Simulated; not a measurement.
Relaxation of BCl3 (intended: SMILES ClB(Cl)Cl; positions of B1 and Cl2 exchanged; pre-relaxed with B3LYP (VWN5)/def2-TZVP). Method: frozen-core MP2/def2-TZVP, restricted.

Input:
```yaml
crystal:
  periodic: [false, false, false]
  atoms:
    - { symbol: B, position_ang: [2.090789, -0.346978, -0.52656] }
    - { symbol: Cl, position_ang: [0.493997, -0.08218, -0.123923] }
    - { symbol: Cl, position_ang: [-1.078327, -0.765267, 1.824048] }
    - { symbol: Cl, position_ang: [-1.506459, 1.194325, -1.173565] }
basis:
  gaussian: { orbitals: def2-TZVP }
correlation:
  method: mp2
scf:
  omitted_lower_state_checks: [cluster_reference, increment]
magnetization:
  spin_polarized: false
relax:
  f_tol: 0.004
  max_steps: 150
  escape_saddle: false
```

Output:

```
[...]
mean field -38172.99354592 eV, -1402.8316382284 hartree, gradient 1.7e-10 eV, S^2 0.000000; 0 other end points of the search recorded, 0 dependent functions left out; unrestricted orbitals would lower it
16 core orbitals not correlated
reference -38172.99354592 eV, -1402.8316382284 hartree; 12, 12 occupied and 114, 114 virtual orbitals, 923 factors
densities: 0.31 GiB planned
second order -113.89960708 eV of doubles, -0.00000000 eV of singles
the calculation of the forces begins
relax step 146: F+E_penalty+E_count = -38286.89315300 eV  Δ(F+E_penalty+E_count) = -6.474e-1 eV  max|allowed force component| = 1.379e0 eV/Å  Δτ_max = 0.1950 Å  (164 SCF iters, accepted)
these checks for a lower state are left out or cut short: starts, cluster_reference, orbital_swaps, neighbouring_geometries, increment
integrals: 0.13 GiB planned
923 factors; integrals over basis functions are off by at most 2.4e-4 eV
mean field: 0.39 GiB planned
mean field -38172.99277284 eV, -1402.8316098180 hartree, gradient 2.3e-10 eV, S^2 0.000000; 0 other end points of the search recorded, 0 dependent functions left out; unrestricted orbitals would lower it
16 core orbitals not correlated
reference -38172.99277284 eV, -1402.8316098180 hartree; 12, 12 occupied and 114, 114 virtual orbitals, 923 factors
densities: 0.31 GiB planned
second order -114.54775444 eV of doubles, -0.00000000 eV of singles
the calculation of the forces begins
mean field evaluation 2880: about -38172.8196 eV, gradient 1.5e0 eV
relax step 147: F+E_penalty+E_count = -38287.54052728 eV  Δ(F+E_penalty+E_count) = -6.474e-1 eV  max|allowed force component| = 1.379e0 eV/Å  Δτ_max = 0.1950 Å  (164 SCF iters, accepted)
these checks for a lower state are left out or cut short: starts, cluster_reference, orbital_swaps, neighbouring_geometries, increment
integrals: 0.13 GiB planned
923 factors; integrals over basis functions are off by at most 2.4e-4 eV
mean field: 0.39 GiB planned
mean field -38172.99201031 eV, -1402.8315817955 hartree, gradient 1.3e-10 eV, S^2 0.000000; 0 other end points of the search recorded, 0 dependent functions left out; unrestricted orbitals would lower it
16 core orbitals not correlated
reference -38172.99201031 eV, -1402.8315817955 hartree; 12, 12 occupied and 114, 114 virtual orbitals, 923 factors
densities: 0.31 GiB planned
second order -115.19589989 eV of doubles, -0.00000000 eV of singles
the calculation of the forces begins
relax step 148: F+E_penalty+E_count = -38288.18791020 eV  Δ(F+E_penalty+E_count) = -6.474e-1 eV  max|allowed force component| = 1.379e0 eV/Å  Δτ_max = 0.1950 Å  (164 SCF iters, accepted)
these checks for a lower state are left out or cut short: starts, cluster_reference, orbital_swaps, neighbouring_geometries, increment
integrals: 0.13 GiB planned
923 factors; integrals over basis functions are off by at most 2.4e-4 eV
mean field: 0.39 GiB planned
mean field evaluation 2912: about -38172.9913 eV, gradient 1.6e-6 eV
mean field -38172.99131645 eV, -1402.8315562966 hartree, gradient 1.8e-10 eV, S^2 0.000000; 0 other end points of the search recorded, 0 dependent functions left out; unrestricted orbitals would lower it
16 core orbitals not correlated
reference -38172.99131645 eV, -1402.8315562966 hartree; 12, 12 occupied and 114, 114 virtual orbitals, 923 factors
densities: 0.31 GiB planned
second order -115.84396836 eV of doubles, -0.00000000 eV of singles
the calculation of the forces begins
relax step 149: F+E_penalty+E_count = -38288.83528481 eV  Δ(F+E_penalty+E_count) = -6.474e-1 eV  max|allowed force component| = 1.379e0 eV/Å  Δτ_max = 0.1950 Å  (164 SCF iters, accepted)
these checks for a lower state are left out or cut short: starts, cluster_reference, orbital_swaps, neighbouring_geometries, increment
integrals: 0.13 GiB planned
923 factors; integrals over basis functions are off by at most 2.4e-4 eV
mean field: 0.39 GiB planned
mean field -38172.99052154 eV, -1402.8315270844 hartree, gradient 4.7e-10 eV, S^2 0.000000; 0 other end points of the search recorded, 0 dependent functions left out; unrestricted orbitals would lower it
16 core orbitals not correlated
reference -38172.99052154 eV, -1402.8315270844 hartree; 12, 12 occupied and 114, 114 virtual orbitals, 923 factors
densities: 0.31 GiB planned
second order -116.49216020 eV of doubles, -0.00000000 eV of singles
the calculation of the forces begins
relax step 150: F+E_penalty+E_count = -38289.48268174 eV  Δ(F+E_penalty+E_count) = -6.474e-1 eV  max|allowed force component| = 1.380e0 eV/Å  Δτ_max = 0.1950 Å  (162 SCF iters, accepted)
Unfinished report: …
this run last wrote the structure of step 150 to last_step.txt
Error: geometry relaxation did not converge after 150 steps: max|allowed force component| = 1.38e0 eV/Å (threshold 4.0e-3). Raise `relax.max_steps` over both its present limit and 150, loosen `relax.f_tol`, or start from a geometry closer to equilibrium. Where this run's directory can be resumed (`checkpoint.write`), a resume goes on for up to `relax.max_steps` more
```

The run did not converge; its last values are not results. Cause: the structure has come apart into BCl and two Cl atoms, which are tens of Å apart by step 150 and still separating. A restricted reference cannot describe two separated open-shell atoms: its HOMO–LUMO gap closes and the MP2 energy falls without bound. The force of 1.38 eV/Å (threshold 4.0e-3) comes from this divergence, so more steps would not help.
